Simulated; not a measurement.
Results of LDA+SOC (PAW) for rock-salt SrSe.

Settings: plane-wave cutoff 520 eV, 10×10×10 k mesh, Fermi–Dirac smearing 0.01 eV, PAW data made under PBE.

The cell has the measured lattice: a = 6.2340 Å, b = 6.2340 Å, c = 6.2340 Å, α = 90.00°, β = 90.00°, γ = 90.00°.

Task: Predict the band gap, smallest direct gap on the k points sampled and direct gap at Γ.

Result: 
band gap: 1.89 eV (indirect)
smallest direct gap on the k points sampled: 2.48 eV
direct gap at Γ: 2.60 eV

Note: cell and atoms aren't relaxed at this level (pressure -2.4 GPa).

Computed values are for the static lattice.

It cost very roughly 30 core-seconds of CPU time.
